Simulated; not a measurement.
in.yaml

```yaml
crystal:
  periodic: [false, false, false]
  atoms:
    - {symbol: Al, position_ang: [0.000000, 0.000000, 1.597367]}
    - {symbol: Ga, position_ang: [0.000000, 0.000000, -4.776633]}
    - {symbol: H, position_ang: [0.000000, 0.000000, 3.179267]}
basis:
  gaussian: {orbitals: 6-31G}
magnetization: {spin_polarized: false, initial_magnetization: 3}
correlation: {active_space: {window: {electrons: 5, orbitals: 5}, places: [1, 2]}}
```

```sh
$ dft run in.yaml --threads 1 --pin off --events-out ev --progress --plain --max-ram 2393MiB
```

(1) One thing in this input was set wrong on purpose, beside settings that are merely unusual. What is the gravest fault, and what does the program do?

Results:

(1) Two definitions of the active space. How the run ends: refused.
```
Error: invalid value for `correlation.active_space`: name one of window, places and ras
```

Timing: the run behind this (3 atoms in its input) lasted 0.03 s of wall time on one thread of Arm Neoverse V2. The host was shared with other jobs. The program was a development build.
